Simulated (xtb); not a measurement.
xtb input (GFN2-xTB):

```bash
xtb mol.xyz --gfn 2 --ohess tight --chrg -1 --uhf 0
```
mol.xyz:
```
4

Si     0.20414072     0.20286864     0.20136066
H     -0.64839217    -0.62787269     1.08263912
H     -0.64575982     1.10753327    -0.64310655
H      1.07020308    -0.67000440    -0.61179307
```

From its output:

```
[ERROR] Program stopped due to fatal error
-3- Single point calculation terminated
-2- xtb_calculator_singlepoint: Electronic structure method terminated
-1- scf: Self consistent charge iterator did not converge
########################################################################
```

Convergence was not reached.
